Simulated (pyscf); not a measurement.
Cl–Ga [singlet] + NH₃ → HN=Ga–Cl + H₂, a concerted two-bond exchange (singlet surface; H–N, H–N broken, Ga–N, H–H formed). Optimised with ωB97X-D3(BJ)/def2-SVP in PySCF. Energies in kcal/mol from the separated reactants.

Small-basis levels: PySCF, no dispersion term, spherical d functions. 

Question: In single points B3LYP/6-31G*+LANL2DZ puts the saddle at 81.5 kcal/mol and the reaction energy at +56.2 kcal/mol. Should these be trusted to within a few kcal/mol? Compare with ωB97M-D3(BJ)/def2-TZVP.

Answer: ωB97M-D3(BJ)/def2-TZVP gives ΔE‡ = 94.9 kcal/mol and ΔE = +64.2 kcal/mol. B3LYP/6-31G*+LANL2DZ lies 13.4 kcal/mol under it in the barrier and 8.0 kcal/mol under it in the reaction energy, so on this step it does not hold to within 3.0 kcal/mol. ωB97M-D3(BJ)/def2-TZVP has limits of its own. On the reactant side the descent ends in a bound adduct, 12.6 kcal/mol under the separated species and 107.0 kcal/mol under the saddle at ωB97X-D3(BJ)/def2-TZVP. The same reactants have a lower exit, to H₂N–GaH–Cl (barrier +55.2 kcal/mol at ωB97M-D3(BJ)/def2-TZVP, against +94.9 kcal/mol here). One saddle was located; it need not be the lowest between these sides. A restricted solution here is unstable towards spin polarisation, so biradical character is likely and single-reference numbers are less safe. In the def2 sets elements up to Kr have no core potential.
